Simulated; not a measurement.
Program: an electronic-structure code.

Input:

```yaml
crystal:
  periodic: [false, false, false]
  atoms:
    - { symbol: B, position_ang: [-0.002548, -0.065443, -0.012531] }
    - { symbol: O, position_ang: [-0.020373, -0.062735, 1.361647] }
    - { symbol: H, position_ang: [-0.87895, -0.286971, 1.768759] }
    - { symbol: H, position_ang: [1.037315, 0.206156, -0.542837] }
    - { symbol: O, position_ang: [-1.065727, -0.350251, -0.835451] }
    - { symbol: H, position_ang: [-1.900617, -0.568856, -0.378988] }
basis:
  gaussian: { orbitals: def2-mTZVP }
hamiltonian:
  xc: pbe
md:
  timestep: 0.5
  n_steps: 25
  ensemble: langevin
  temperature: 400.0
  initial_velocities: maxwell_boltzmann
  seed: 302213
  friction: 0.05
```

Command:

```bash
$ dft run input.yaml --threads 1 --pin off --max-ram 2048MiB --backend cpu --events-out ev --progress --plain --runs-dir out
```

Question: What happens when this is run?

Answer: The input was rejected before any iteration.

```
Error: YAML parse error: error: line 17 column 13: unknown variant `langevin`, expected one of nve, nve_milne, nvt_langevin, nvt_nose_hoover, npt_langevin
  --> <input>:17:13
   |
15 |   timestep: 0.5
16 |   n_steps: 25
17 |   ensemble: langevin
   |             ^ unknown variant `langevin`, expected one of nve, nve_milne, nvt_langevin, nvt_nose_hoover, npt_langevin
18 |   temperature: 400.0
19 |   initial_velocities: maxwell_boltzmann
```

The PBE/def2-mTZVP dynamics run behind this (6 atoms in its input) lasted 0.05 s of wall time on one thread of AMD EPYC 7R43 (Zen 3). The host was shared, and the program was a development build.
